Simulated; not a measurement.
Lewis adducts of B(CH3)3. Isolated molecules, 0 K electronic values unless said otherwise. One relaxed conformer stands for each flexible species; it need not be the lowest. Strings in code marks are SMILES.

Quantity: electronic binding energy of the ligand (relaxed singlet parts, no counterpoise or zero-point term), in kcal/mol.

Case: O(CH3)2: [B(CH3)3(O(CH3)2)]. The other species in the difference include `CB(C)C` (neutral, multiplicity 1). Geometry of [B(CH3)3(O(CH3)2)] (neutral, multiplicity 1, Å):

```xyz
22

B      0.0838    -0.2452    -0.0880
C      1.1879     0.1013    -1.1933
H      1.5966    -0.8542    -1.5721
H      2.0514     0.6701    -0.8065
H      0.7901     0.6328    -2.0755
C      0.6022    -0.7938     1.3239
H     -0.1520    -0.7104     2.1253
H      1.5450    -0.3465     1.6827
H      0.8070    -1.8735     1.2029
C     -1.2928    -0.8822    -0.6007
H     -1.1199    -1.9641    -0.7481
H     -1.6535    -0.4988    -1.5705
H     -2.1112    -0.7990     0.1354
C     -1.2600     2.2651    -0.5435
O     -0.5098     1.5419     0.4206
C      0.4364     2.3537     1.0994
H     -0.6080     2.6438    -1.3501
H     -2.0035     1.5822    -0.9664
H     -1.7712     3.1137    -0.0582
H      0.9275     1.7304     1.8536
H     -0.0797     3.1944     1.5933
H      1.1936     2.7492     0.3997
```

Question: Estimate the electronic binding energy of the ligand (relaxed singlet parts, no counterpoise or zero-point term) that frozen-core CCSD(T)/cc-pVTZ // B3LYP-D3(BJ)/def2-SVP returns for this input.

Answer: 9.26 kcal/mol.
